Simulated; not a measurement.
Input file:

```yaml
crystal:
  periodic: [false, false, false]
  atoms:
    - {symbol: N, position_ang: [0.000000, 0.000000, 0.000000]}
    - {symbol: As, position_ang: [0.000000, 0.000000, 1.477000]}
basis:
  gaussian: {orbitals: cc-pVDZ}
magnetization: {spin_polarized: true, initial_magnetization: 0}
correlation: {method: ccsd_t, electrons: outside_noble_gas}
output: {forces: true}
```

```sh
$ dft run in.yaml --threads 1 --pin off --events-out ev --progress --plain --max-ram 2393MiB
```

Log:

```
468 factors; integrals over basis functions are off by at most 8.0e-4 eV
mean field evaluation 1: about -62270.4732 eV, gradient 2.7e1 eV
mean field evaluation 2: about -62270.4765 eV, gradient 2.7e1 eV
mean field evaluation 4: about -62274.1610 eV, gradient 1.6e0 eV
mean field evaluation 8: about -62274.1915 eV, gradient 4.6e-2 eV
mean field evaluation 16: about -62274.3329 eV, gradient 2.7e-1 eV
mean field evaluation 32: about -62274.3351 eV, gradient 2.4e-2 eV
mean field evaluation 64: about -62273.8426 eV, gradient 5.7e0 eV
mean field evaluation 96: about -62263.1861 eV, gradient 1.2e1 eV
mean field evaluation 128: about -62266.9495 eV, gradient 1.9e1 eV
mean field evaluation 160: about -62273.1391 eV, gradient 5.4e0 eV
mean field evaluation 192: about -62267.6852 eV, gradient 2.3e1 eV
mean field -62274.33513606 eV, -2288.5396051898 hartree, gradient 2.6e-6 eV, S^2 0.508172; 5 other end points of the search recorded, 0 dependent functions left out
determinant -62274.33513606 eV, -2288.5396051898 hartree, with singles and doubles -62281.66165928 eV, -2288.8088499520 hartree
determinant -62274.19155653 eV, -2288.5343287394 hartree, with singles and doubles -62281.67761961 eV, -2288.8094364832 hartree
determinant -62274.33513606 eV, -2288.5396051898 hartree, with singles and doubles -62281.66105547 eV, -2288.8088277623 hartree
determinant -62274.19155653 eV, -2288.5343287394 hartree, with singles and doubles -62281.67711293 eV, -2288.8094178633 hartree
15 core orbitals not correlated: weight in the atoms' cores, before any rotation towards them, 0.997 or more for the frozen orbitals, at most 0.003 for the correlated occupied ones
reference -62274.19155653 eV, -2288.5343287394 hartree; 5, 5 occupied and 21, 21 virtual orbitals, 468 factors
second order -7.44850335 eV of doubles, -0.00000000 eV of singles
cycle   1  -7.48555731 eV  change   -9.0e-7 eV  update   1.2e-6
perturbative correction -0.36905492 eV, -0.0135625180 hartree
the calculation of the forces begins
Total energy: -62282.04616875 eV, -2288.8229804145 hartree
Atom 0 at     0.000000     0.000000     0.000000 Å, force     0.000000     0.000000   -13.010935 eV/Å
Atom 1 at     0.000000     0.000000     1.477000 Å, force    -0.000000     0.000000    13.010935 eV/Å
Dipole moment:    -0.000000    -0.000000     0.540462 e Å
```

Forces (eV/Å):
```
N     0.000   0.000 -13.011
As    0.000   0.000  13.011
```

The determinant lies 0.14 eV above the lowest one of its kind in the log.

Ran on 1 thread of INTEL XEON PLATINUM 8581C, shared host: 3.6 s wall, 0.18 GiB peak host memory.

Hardware: one thread of Intel Xeon Platinum 8581C. The machine was shared with other jobs. The program was a development build.
